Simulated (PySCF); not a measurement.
1,3,5-trioxane, C3H6O3.
Z-matrix (Å and degrees, PBE0-D3(BJ)/def2-SVP geometry), rows numbered from 1:
```
C 
O   1  1.3936
C   2  1.3936  1  110.03
O   3  1.3936  2  111.57  1    56.62
C   4  1.3939  3  110.04  2   -56.53
O   5  1.3935  4  111.60  3    56.52
H   1  1.0972  2  108.05  3  -175.32
H   1  1.1160  2  109.59  3    64.89
H   3  1.1159  2  109.58  1   -64.93
H   3  1.0971  2  108.05  1   175.25
H   5  1.1159  4  109.58  3   -65.02
H   5  1.0971  4  108.06  3   175.13
```

All values: CAM-B3LYP/def2-SVPD (PySCF, non-relativistic), on one gas-phase PBE0-D3(BJ)/def2-SVP geometry that isn't relaxed in the solvent. The solvent is an IEF-PCM continuum (Bondi radii, 1.10 Å for H, scaled by 1.2), and excitations are vertical TDDFT with non-equilibrium linear response and a frozen core. Only the electrostatic response of the medium enters.

```tsv
run	E − E(gas) (kcal/mol)	HOMO (eV)	HOMO–LUMO gap (eV)	dipole (D)	lowest singlet (eV)	static polarisability (au)
gas	0.00	-9.68	11.03	2.09	8.08	47.2
P	-5.34	-9.60	11.13	2.78	8.13	58.7
Q	-4.40	-9.61	11.12	2.64	8.13	56.6
```

Q: The runs were made in chloroform and dichloromethane. Which run belongs to which solvent?

A: P = dichloromethane, Q = chloroform. The dielectric constants are 4.711 (chloroform), 8.93 (dichloromethane), and the energy falls further as ε rises. The optical constants n² used for the excitations are 2.09, 2.03 in the same order. In this model the ground state sees the solvent through ε alone.

Q: How constant is the ratio of the lowering to (ε − 1)/(2ε + 1)?

A: 
```
        solvent  (ε − 1)/(2ε + 1)  E − E(gas) (kcal/mol)  ratio (kcal/mol)  polarisation term (kcal/mol)
     chloroform             0.356                  -4.40             -12.4                         -4.92
dichloromethane             0.420                  -5.34             -12.7                         -6.13
```

The ratio changes by +2.7 % in size from chloroform to dichloromethane. The polarisation term is half the interaction of the solute with the induced surface charges.

The run took about 30 s of CPU time (one thread, shared machine). This is the whole response run at CAM-B3LYP/def2-SVPD in dichloromethane, SCF included.
